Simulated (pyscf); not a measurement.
Homolytic dissociation enthalpies at 298 K of Al–N, Ga–N, In–N bonds in 8 gas-phase molecules, in kcal/mol. PySCF, gas phase, ωB97X-D3(BJ)/def2-SVP geometries. MP2 and CC: frozen core, UHF for open shells. ΔMP2 is the change of the MP2 total energy from the triple- to the quadruple-zeta basis. Both columns use the same structures and thermal terms. Rows were drawn at random from the closed-shell molecules with such a bond whose radicals are computed, keep their shape and have no isomer in the data more than 5 kcal/mol lower.

```json
[
 {"row": "1", "molecule": "H₂N–AlH–Cl", "radicals": "NH₂• + [HAl–Cl]•", "PBE/def2-TZVP": "103.6", "CCSD(T)/def2-TZVPP + ΔMP2(QZVPP)": "108.8"},
 {"row": "2", "molecule": "H₂N–GaH–NH₂", "radicals": "NH₂• + [H₂N–GaH]•", "PBE/def2-TZVP": "88.3", "CCSD(T)/def2-TZVPP + ΔMP2(QZVPP)": "94.2"},
 {"row": "3", "molecule": "H₂N–InH–Cl", "radicals": "NH₂• + [Cl–InH]•", "PBE/def2-TZVP": "69.6", "CCSD(T)/def2-TZVPP + ΔMP2(QZVPP)": "?"},
 {"row": "4", "molecule": "H₂N–Al(F)–F", "radicals": "NH₂• + [F–Al–F]•", "PBE/def2-TZVP": "102.5", "CCSD(T)/def2-TZVPP + ΔMP2(QZVPP)": "108.2"},
 {"row": "5", "molecule": "H₂N–Ga(F)–F", "radicals": "NH₂• + [F–Ga–F]•", "PBE/def2-TZVP": "84.0", "CCSD(T)/def2-TZVPP + ΔMP2(QZVPP)": "91.7"},
 {"row": "6", "molecule": "H₂N–GaH–F", "radicals": "NH₂• + [F–GaH]•", "PBE/def2-TZVP": "87.8", "CCSD(T)/def2-TZVPP + ΔMP2(QZVPP)": "94.4"},
 {"row": "7", "molecule": "H₂N–Al(Cl)–Cl", "radicals": "NH₂• + [Cl–Al–Cl]•", "PBE/def2-TZVP": "101.7", "CCSD(T)/def2-TZVPP + ΔMP2(QZVPP)": "107.7"},
 {"row": "8", "molecule": "H₂N–InH–F", "radicals": "NH₂• + [F–InH]•", "PBE/def2-TZVP": "69.3", "CCSD(T)/def2-TZVPP + ΔMP2(QZVPP)": "74.5"}
]
```

### Question
Fit a line that carries the PBE values to the last column and predict row 3.

### Answer
In the 7 complete rows the last column lies 5.2 to 7.7 kcal/mol from PBE (mean 6.0, median 5.9). Least squares gives y = 7.0 + 0.99·x with residuals of 0.8 kcal/mol (root mean square). For row 3: 7.0 + 0.99 × 69.6 = 75.9 kcal/mol. The computed value is 74.8 kcal/mol, 1.1 under the line. The CCSD(T) − MP2 part came from the unnamed code, without density fitting, on the same reference. The frozen core leaves outer core shells of Ga and In, but not of Al, correlated in the MP2 and CC values, and def2-TZVPP describes them poorly, which can shift differences by a few kcal/mol. Elements up to Kr have no core potential and no relativistic terms here. Elements past Kr carry the def2 core potentials, without spin-orbit coupling.
